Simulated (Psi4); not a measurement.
# M06-L/6-311+G(d,p) run of C3H2O (propiolaldehyde)

Aim: the energy change on altering one bond length of C3H2O (propiolaldehyde) at M06-L/6-311+G**, from 2 runs. 

Program for the calculation: Psi4 1.11.

2 further runs of the same task are left out: 1 that didn't finish, 1 set aside as unsound or not needed.

### 1 The structure to begin with

C3H2O has 6 atoms, charge 0, and is taken as a singlet. SMILES: `C#CC=O`. The shape is that of a PBE0-D4/def2-TZVP optimisation.

Bond lengths: C1–C2 1.202 Å, C2–C3 1.444 Å, C3–O4 1.202 Å, C1–H5 1.066 Å, C3–H6 1.106 Å. Angles: C1–C2–C3 177.4°, C2–C3–O4 123.9°, C2–C1–H5 178.9°, C2–C3–H6 114.4°, O4–C3–H6 121.7°.

### 2 The energy at M06-L/6-311+G(d,p)

File c3h2o.xyz:

```xyz
6
C3H2O
C     -0.362100     1.068300    -1.031800
C     -0.096200     0.205600    -0.238600
C      0.272800    -0.794900     0.734400
O     -0.319100    -1.829900     0.889400
H     -0.613300     1.822400    -1.741500
H      1.160000    -0.535700     1.342000
```

File job.py:

```python
import psi4

psi4.set_memory('1600 MB')
psi4.set_num_threads(1)
psi4.set_output_file('c3h2o.out', False)

with open('c3h2o.xyz') as f:
    atoms = ''.join(f.readlines()[2:])
m = psi4.geometry('0 1\n' + atoms + 'symmetry c1')

options = {'reference': 'rks', 'puream': True, 'e_convergence': 1e-09, 'd_convergence': 1e-08, 'scf_type': 'pk', 'dft_radial_points': 99, 'dft_spherical_points': 590}
psi4.set_options(options)

e, wfn = psi4.energy("m06-l/6-311+G**", return_wfn=True)
psi4.oeprop(wfn, "LOWDIN_CHARGES", "MAYER_INDICES", "QUADRUPOLE")
print(f'total energy {e:.8f} hartree = {e * 27.211386:.5f} eV')
```

The run is started by

```bash
$ python job.py
```

c3h2o.out:

```text
[...]
  Running in c1 symmetry.
[...]
  Nuclear repulsion =   89.271270824397206
[...]
  Multiplicity = 1
[...]
  Nalpha       = 14
  Nbeta        = 14
[...]
    Number of basis functions: 100
[...]
   @RKS iter   1:  -190.39485813774166   -4.58483e-01   7.40481e-03 ADIIS/DIIS
[...]
   @RKS iter  12:  -190.67740906818898   -2.46132e-11   6.96110e-09 DIIS
[...]
    Orbital Energies [Eh]
    ---------------------
    Doubly Occupied:
       1A    -18.991276     2A    -10.170483     3A    -10.087791
       4A    -10.081246     5A     -1.046142     6A     -0.759546
       7A     -0.649637     8A     -0.524606     9A     -0.484719
      10A     -0.430491    11A     -0.397663    12A     -0.296127
      13A     -0.291370    14A     -0.251961
[...]
  @RKS Final Energy:  -190.67740906818898
   => Energetics <=
    Nuclear Repulsion Energy =             89.2712708243972060
    One-Electron Energy =                -434.3346190352939402
    Two-Electron Energy =                 179.9004031358379052
    DFT Exchange-Correlation Energy =     -25.5144639931301782
    Empirical Dispersion Energy =           0.0000000000000000
    VV10 Nonlocal Energy =                  0.0000000000000000
    Total Energy =                       -190.6774090681889788
[...]
 Multipole Moments:
 ------------------------------------------------------------------------------------
     Multipole            Electronic (a.u.)      Nuclear  (a.u.)        Total (a.u.)
 ------------------------------------------------------------------------------------
 L = 1.  Multiply by 2.5417464519 to convert [e a0] to [Debye]
 Dipole X            :         -0.3833837            0.7469126            0.3635289
 Dipole Y            :         -0.9540309            1.9709284            1.0168975
 Dipole Z            :          0.2845775           -0.6274852           -0.3429077
 Magnitude           :                                                    1.1330575
 L = 2.  Multiply by 1.3450342976 to convert [e a0^2] to [Debye ang]
 Quadrupole XX       :        -29.0108884           12.4387411          -16.5721473
 Quadrupole XY       :          5.4429550           -7.0029270           -1.5599720
[...]
```

On the terminal:

```text
total energy -190.67740907 hartree = -5188.59658 eV
```

Run time: 20 s. Hardware: 1 thread of AMD EPYC 9R45 (Zen 5), shared host; peak memory 0.76 GiB.

### 3 The distorted shape at the same level

File calc.inp:

```
memory 1600 MB

molecule {
  C      0.348168     2.310279    -1.217797
  C      0.614068     1.447579    -0.424597
  C      0.983068     0.447079     0.548403
  O     -0.319100    -1.829900     0.889400
  H      0.096968     3.064379    -1.927497
  H      1.870268     0.706279     1.156003
  symmetry c1
}

set puream true
set e_convergence 1e-09
set d_convergence 1e-08
set scf_type pk
set dft_radial_points 99
set dft_spherical_points 590

E, wfn = energy("m06-l/6-311+G**", return_wfn=True)
oeprop(wfn, "WIBERG_LOWDIN_INDICES", "QUADRUPOLE", "MAYER_INDICES", title="M06-L")
print_variables()
```

The run is started by

```bash
$ psi4 calc.inp calc.out -n 1
```

calc.out:

```text
[...]
  Running in c1 symmetry.
[...]
  Nuclear repulsion =   70.914948251721398
[...]
  Multiplicity = 1
[...]
  Nalpha       = 14
  Nbeta        = 14
[...]
    Number of basis functions: 100
[...]
   @RKS iter   1:  -189.34399743140722   -8.64028e-02   1.28987e-02 DIIS/ADIIS
[...]
   @RKS iter  21:  -190.35369043777143   -2.98428e-11   4.19782e-09 DIIS
[...]
    Orbital Energies [Eh]
    ---------------------
    Doubly Occupied:
       1A    -18.998120     2A    -10.195433     3A    -10.136314
       4A    -10.131063     5A     -0.813305     6A     -0.808189
       7A     -0.706821     8A     -0.558205     9A     -0.478349
      10A     -0.361606    11A     -0.356906    12A     -0.272718
      13A     -0.229355    14A     -0.218334
[...]
  @RKS Final Energy:  -190.35369043777143
   => Energetics <=
    Nuclear Repulsion Energy =             70.9149482517213983
    One-Electron Energy =                -397.5732202934010502
    Two-Electron Energy =                 161.4606769073073451
    DFT Exchange-Correlation Energy =     -25.1560953033991339
    Empirical Dispersion Energy =           0.0000000000000000
    VV10 Nonlocal Energy =                  0.0000000000000000
    Total Energy =                       -190.3536904377714336
[...]
 Multipole Moments:
 ------------------------------------------------------------------------------------
     Multipole            Electronic (a.u.)      Nuclear  (a.u.)        Total (a.u.)
 ------------------------------------------------------------------------------------
 L = 1.  Multiply by 2.5417464519 to convert [e a0] to [Debye]
 Dipole X            :         -0.3406093            1.1388884            0.7982790
 Dipole Y            :         -0.3362865            2.6563397            2.3200532
 Dipole Z            :         -0.0794719           -0.7301314           -0.8096033
 Magnitude           :                                                    2.5836706
 L = 2.  Multiply by 1.3450342976 to convert [e a0^2] to [Debye ang]
 Quadrupole XX       :        -47.8695929           31.1887681          -16.6808249
 Quadrupole XY       :        -49.6660053           47.9605589           -1.7054465
[...]
```

It took 29 s on 1 thread of AMD EPYC 9R45 (Zen 5), shared host; peak memory 0.79 GiB.

### 4 Summary of results

Level: M06-L/6-311+G**.

```
                                                         quantity          value
                                        first shape: total energy  -190.67741 Eh
                                       first shape: dipole moment         2.88 D
                                         first shape: HOMO energy       -6.86 eV
                                         first shape: LUMO energy       -3.02 eV
                                       first shape: HOMO–LUMO gap        3.84 eV
                                    distorted shape: total energy  -190.35369 Eh
                                   distorted shape: dipole moment         6.57 D
                                     distorted shape: HOMO energy       -5.94 eV
                                     distorted shape: LUMO energy       -5.72 eV
                                   distorted shape: HOMO–LUMO gap        0.22 eV
energy change with the C3–O4 bond stretched from 1.202 to 2.645 Å       8.809 eV
```

What this shows: One bond (distorted shape) is far stretched, which a spin-restricted single reference describes badly; a broken-symmetry solution may lie lower. With the C3–O4 bond stretched from 1.202 to 2.645 Å the energy rises by 8.81 eV (850 kJ/mol). The first shape isn't relaxed at this level, so the change isn't measured from a minimum. A restricted reference can't describe the breaking bond well at this length.
